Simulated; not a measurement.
A nudged elastic band was laid between two geometries of C4H6O2 (12 atoms, charge 0, multiplicity 1).

These are results of RKS PBE0-D4/def2-SVP, not measurements.

| Item | Value |
| --- | --- |
| movable images | 7 |
| climbing image | yes |
| spring | 5.0 eV/Å² |
| optimiser | quadratic models (default) |
| start path | through a guess of the saddle point |
| force threshold | 0.03 eV/Å |
| iteration limit | 60 |
| end points | relaxed |

Initial state:

```xyz
12
Properties=species:S:1:pos:R:3
C 0.008 -1.483 0.972
C 0.456 -0.442 0.258
O 1.598 0.236 0.516
C -0.260 0.152 -0.913
C -0.791 1.539 -0.622
O -1.852 1.944 -1.010
H -0.930 -1.971 0.709
H 0.568 -1.874 1.826
H 2.009 -0.123 1.311
H 0.464 0.261 -1.742
H -1.088 -0.479 -1.258
H -0.106 2.183 -0.013
```

Final state:

```xyz
12
Properties=species:S:1:pos:R:3
C 0.466 -1.469 0.964
C 0.547 -0.039 0.508
O 1.125 0.817 1.132
C -0.142 0.300 -0.805
C -0.847 1.636 -0.764
O -1.885 1.855 -1.325
H -0.586 -1.739 1.152
H 1.054 -1.605 1.880
H 0.830 -2.145 0.174
H 0.666 0.394 -1.556
H -0.834 -0.476 -1.162
H -0.317 2.416 -0.163
```

**Question.** What changes between the two ends?

**Answer.** Bonds broken: O3–H9. Bonds formed: C1–H9.

**Question.** What energy profile does the band end with?

**Answer.** It converged. The highest image is number 2 of 0 to 8, 227.0 kJ/mol above the first end and 278.9 kJ/mol above the last; the last end lies 51.9 kJ/mol below the first. The profile has 2 maxima (images 2, 6) with wells between them (image 4): this band takes more than one step, which may be the mechanism or a detour left from its start path. Neighbouring images differ by up to 2.8 eV, so the band resolves the path poorly. A vibrational analysis at the climbing image gives one clearly imaginary mode, 2139i cm⁻¹: a first-order saddle point. The orbitals stay closed-shell, which can raise the energy where a bond breaks towards radicals; this wasn't checked here.

```json
{"image": "0", "path coordinate (Å)": "0.00", "energy (kJ/mol)": "0.0", "O3–H9 (Å)": "0.96", "C1–H9 (Å)": "2.44"}
{"image": "1", "path coordinate (Å)": "0.85", "energy (kJ/mol)": "33.7", "O3–H9 (Å)": "0.97", "C1–H9 (Å)": "2.18"}
{"image": "2", "path coordinate (Å)": "1.69", "energy (kJ/mol)": "227.0", "O3–H9 (Å)": "1.28", "C1–H9 (Å)": "1.48"}
{"image": "3", "path coordinate (Å)": "2.76", "energy (kJ/mol)": "-44.9", "O3–H9 (Å)": "2.41", "C1–H9 (Å)": "1.10"}
{"image": "4", "path coordinate (Å)": "3.82", "energy (kJ/mol)": "-51.8", "O3–H9 (Å)": "2.53", "C1–H9 (Å)": "1.10"}
{"image": "5", "path coordinate (Å)": "4.89", "energy (kJ/mol)": "-48.8", "O3–H9 (Å)": "2.60", "C1–H9 (Å)": "1.10"}
{"image": "6", "path coordinate (Å)": "5.96", "energy (kJ/mol)": "-48.2", "O3–H9 (Å)": "2.83", "C1–H9 (Å)": "1.10"}
{"image": "7", "path coordinate (Å)": "7.04", "energy (kJ/mol)": "-50.5", "O3–H9 (Å)": "3.06", "C1–H9 (Å)": "1.10"}
{"image": "8", "path coordinate (Å)": "8.11", "energy (kJ/mol)": "-51.9", "O3–H9 (Å)": "3.13", "C1–H9 (Å)": "1.10"}
```

**Question.** What is the geometry of the highest image?

**Answer.** 
```xyz
12
Properties=species:S:1:pos:R:3
C 0.341 -1.533 0.975
C 0.460 -0.335 0.232
O 1.476 0.326 0.649
C -0.348 0.201 -0.900
C -0.738 1.654 -0.670
O -1.815 2.092 -0.958
H -0.173 -2.421 0.596
H 0.147 -1.326 2.038
H 1.611 -0.815 1.208
H 0.292 0.209 -1.802
H -1.245 -0.393 -1.108
H 0.067 2.286 -0.224
```

Run time: 10 min on 2 threads of Intel(R) Xeon(R) Platinum 8488C (Sapphire Rapids) (shared host), peak memory 0.28 GiB.
